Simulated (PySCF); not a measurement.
**MP2/def2-TZVPP run of AlH2F (SMILES [H][Al]([H])[F])**

Aim: the vertical ionisation energy of AlH2F at MP2/def2-TZVPP, from 2 runs. Input form: a Python script.

Program for the calculation: PySCF 2.14.0.

**1. The structure to begin with**

The species is AlH2F (4 atoms), meant as a singlet with charge 0. SMILES: `[H][Al]([H])[F]`. Geometry: a GFN2-xTB relaxation, a rough one for these elements and not checked as a minimum.

Bond lengths: Al1–F4 1.642 Å, Al1–H2 1.528 Å, Al1–H3 1.528 Å. Angles: H2–Al1–F4 119.2°, H3–Al1–F4 119.2°, H2–Al1–H3 121.7°.

**2. A single-point energy at MP2/def2-TZVPP**

Input file input.py:

```python
# AlH2F
from pyscf import gto, mp

mol = gto.M(
    atom='''
Al       0.019600       0.032680       0.000940
H        1.546910      -0.017870       0.014080
H       -0.738990       1.358820      -0.019420
F       -0.827520      -1.373630       0.004400
''',
    charge=0,
    basis='def2-tzvpp',
    verbose=4,
    max_memory=1860,
)

mf = mol.RHF()
mf.conv_tol = 1e-10
mf.kernel()
if not mf.converged:
    mf = mf.newton().run(mf.mo_coeff, mf.mo_occ)

pt = mp.MP2(mf, frozen=6).run()
e_tot = pt.e_tot
print('E = %.10f Eh' % e_tot)
```

Launch:

```
$ OMP_NUM_THREADS=1 python input.py
```

Output:

```text
PySCF version 2.14.0

[INPUT] num. atoms = 4
[INPUT] num. electrons = 24
[INPUT] charge = 0
[INPUT] spin (= nelec alpha-beta = 2S) = 0
[INPUT] symmetry False subgroup None
[INPUT] Mole.unit = angstrom
[INPUT] Symbol           X                Y                Z      unit          X                Y                Z       unit  Magmom
[INPUT]  1 Al     0.019600000000   0.032680000000   0.000940000000 AA    0.037038632041   0.061756249751   0.001776342557 Bohr   0.0
[INPUT]  2 H      1.546910000000  -0.017870000000   0.014080000000 AA    2.923236239351  -0.033769405846   0.026607343834 Bohr   0.0
[INPUT]  3 H     -0.738990000000   1.358820000000  -0.019420000000 AA   -1.396488708792   2.567797652581  -0.036698481339 Bohr   0.0
[INPUT]  4 F     -0.827520000000  -1.373630000000   0.004400000000 AA   -1.563786162600  -2.595784496486   0.008314794948 Bohr   0.0

nuclear repulsion = 50.3982135964249
number of shells = 37
number of NR pGTOs = 141
number of NR cGTOs = 101
basis = def2-tzvpp
ecp = {}

******** <class 'pyscf.scf.hf.RHF'> ********
method = RHF
initial guess = minao
damping factor = 0
level_shift factor = 0
DIIS = <class 'pyscf.scf.diis.CDIIS'>
diis_start_cycle = 1
diis_space = 8
diis_damp = 0
SCF conv_tol = 1e-10
SCF conv_tol_grad = None
SCF max_cycles = 50
direct_scf = True
direct_scf_tol = 1e-13
Set gradient conv threshold to 1e-05
Initial guess from minao.
init E= -342.297874496907
  HOMO = -0.338413633053676  LUMO = 0.00989646137290615  gap/eV = 9.47800
cycle= 1 E= -342.578590827024  delta_E= -0.281  |g|= 0.521  |ddm|=  1.4
  HOMO = -0.45347493544833  LUMO = 0.0342223734993183  gap/eV = 13.27092
cycle= 2 E= -342.617578845831  delta_E= -0.039  |g|= 0.366  |ddm|= 0.428
  HOMO = -0.451054157900089  LUMO = 0.041189632911852  gap/eV = 13.39464
cycle= 3 E= -342.635513011555  delta_E= -0.0179  |g|= 0.029  |ddm|= 0.142
  HOMO = -0.445026753290939  LUMO = 0.0467176634628714  gap/eV = 13.38105
cycle= 4 E= -342.635984469605  delta_E= -0.000471  |g|= 0.00566  |ddm|= 0.0555
  HOMO = -0.445727737114098  LUMO = 0.0462877789683276  gap/eV = 13.38842
cycle= 5 E= -342.635997254733  delta_E= -1.28e-05  |g|= 0.00119  |ddm|= 0.00787
  HOMO = -0.445879618152496  LUMO = 0.0461978566967218  gap/eV = 13.39011
cycle= 6 E= -342.635997776993  delta_E= -5.22e-07  |g|= 0.000227  |ddm|= 0.00134
  HOMO = -0.44589252409844  LUMO = 0.0461911891074678  gap/eV = 13.39028
cycle= 7 E= -342.635997804386  delta_E= -2.74e-08  |g|= 6.25e-05  |ddm|= 0.000268
  HOMO = -0.445891322756061  LUMO = 0.0461933402288182  gap/eV = 13.39031
cycle= 8 E= -342.63599780655  delta_E= -2.16e-09  |g|= 1.43e-05  |ddm|= 7.79e-05
  HOMO = -0.445890561133901  LUMO = 0.0461943706672585  gap/eV = 13.39031
cycle= 9 E= -342.635997806679  delta_E= -1.29e-10  |g|= 2.62e-06  |ddm|= 1.83e-05
  HOMO = -0.44589057334354  LUMO = 0.0461944135036703  gap/eV = 13.39031
cycle= 10 E= -342.635997806684  delta_E= -5e-12  |g|= 4.63e-07  |ddm|= 3.61e-06
  HOMO = -0.445890607921029  LUMO = 0.0461944051344787  gap/eV = 13.39032
Extra cycle  E= -342.635997806685  delta_E= -1.36e-12  |g|= 1.79e-07  |ddm|= 5.55e-07
converged SCF energy = -342.635997806685

******** <class 'pyscf.mp.mp2.RMP2'> ********
nocc = 6, nmo = 95
frozen orbitals 6
E(RMP2) = -342.973498329378  E_corr = -0.337500522693085
E(SCS-RMP2) = -342.975495098118  E_corr = -0.339497291433141
E_corr(same-spin) = -0.0755807720752634
E_corr(oppo-spin) = -0.261919750617822
E = -342.9734983294 Eh
```

Run time: 2.4 s. Hardware: 1 thread of Arm Neoverse V1, shared host; peak memory 0.24 GiB.

**3. The doublet cation, same level**

Input file calc.py:

```python
from pyscf import gto, mp

mol = gto.M(
    atom='Al 0.019600 0.032680 0.000940; H 1.546910 -0.017870 0.014080; H -0.738990 1.358820 -0.019420; F -0.827520 -1.373630 0.004400',
    basis='def2-tzvpp',
    spin=1,
    charge=1,
    verbose=3,
    max_memory=1860,
)

hf = mol.UHF()
hf.conv_tol = 1e-10
hf.kernel()
if not hf.converged:
    hf = hf.newton().run(hf.mo_coeff, hf.mo_occ)

pt = mp.MP2(hf, frozen=6).run()
energy = pt.e_tot
print('Final energy', energy)
```

Launch:

```
$ OMP_NUM_THREADS=1 python calc.py
```

Output:

```text
converged SCF energy = -342.22612009161  <S^2> = 0.82826599  2S+1 = 2.0767918
E(UMP2) = -342.539894831743  E_corr = -0.313774740133286
E(SCS-UMP2) = -342.537053188246  E_corr = -0.310933096635868
Final energy -342.5398948317432
```

It took 4.2 s on 1 thread of Arm Neoverse V1, shared host; peak memory 0.24 GiB.

**4. Results**

At MP2/def2-TZVPP, 6 core orbitals frozen:

```
                                                                  quantity          value
                                               singlet AlH2F: total energy  -342.97350 Eh
                       singlet AlH2F: dipole moment (Hartree–Fock density)         1.32 D
                        singlet AlH2F: HOMO energy (Hartree–Fock orbitals)      -12.13 eV
                        singlet AlH2F: LUMO energy (Hartree–Fock orbitals)        1.26 eV
                      singlet AlH2F: HOMO–LUMO gap (Hartree–Fock orbitals)       13.39 eV
                singlet AlH2F: correlation energy (6 core orbitals frozen)     -337.5 mEh
                                              doublet cation: total energy  -342.53989 Eh
doublet cation: HOMO energy (Hartree–Fock orbitals) (highest over α and β)      -20.02 eV
 doublet cation: LUMO energy (Hartree–Fock orbitals) (lowest over α and β)      -10.26 eV
               doublet cation: correlation energy (6 core orbitals frozen)     -313.8 mEh
                         doublet cation: ⟨S²⟩ of the reference determinant          0.828
                        vertical ionisation energy (to the doublet cation)      11.799 eV
```

Removing an electron at fixed nuclei costs 11.80 eV (272 kcal/mol). Mulliken charges (doublet cation) of the mean-field density run from -0.33 on F4 to +1.11 on Al1.
